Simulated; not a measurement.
Program: an electronic-structure code. Geometries: PBE0-D4/def2-TZVP. ΔE: electronic, gas phase. CCSD(T)/CBS is the MP2 limit (def2-TZVPP, def2-QZVPP) plus CCSD(T) − MP2 in def2-TZVPP, frozen cores. This one scheme is used for every species. Double bonds are as drawn, so ΔE can hold a change between cis and trans. Functionals use def2-TZVPP. Each species was taken in one conformer, which may not be the lowest.

`CN/C=C/C=O` + NH₃ → `N/C=C/C=O` + CH₃NH₂  (substitution at a C–N bond)

```tsv
species	CAM-B3LYP-D4 energy (Eh)
`CN/C=C/C=O`	-286.57306
NH₃	-56.55787
`N/C=C/C=O`	-247.27581
CH₃NH₂	-95.84928
```

**Question.** Work out ΔE.

**Answer.** ΔE = (-247.27581) + (-95.84928) − (-286.57306) − (-56.55787) = 0.00584 Eh = +15.3 kJ/mol. CCSD(T)/CBS gives +16.9 kJ/mol.

Largest T1 diagnostic among the species: 0.016.

The D4 term adds +3.2 kJ/mol with B3LYP and +2.0 kJ/mol with PBE0; it sums over pairs of atoms, weighted by their polarisabilities, and B3LYP, whose exchange is more repulsive, gets the larger term. In def2-TZVPP, CCSD(T) changes the Hartree–Fock value by +8.4 kJ/mol (the triples alone add +1.9 kJ/mol) and MP2 changes it by +10.2 kJ/mol.

B3LYP here is the variant with VWN-RPA as its local correlation; programs differ in this.

Wall-clock times of runs on species here (4 to 13 atoms): PBE0-D4/def2-TZVPP single point (4 runs), 0.46 to 3.5 s each; PBE0-D4/def2-TZVP vibrational analysis (4 runs), 7.5 s to 3.6 min each. They ran on 2 to 4 threads of various AMD EPYC and Arm Neoverse processors (where recorded). Some hosts were shared with other jobs. The program was a development build.
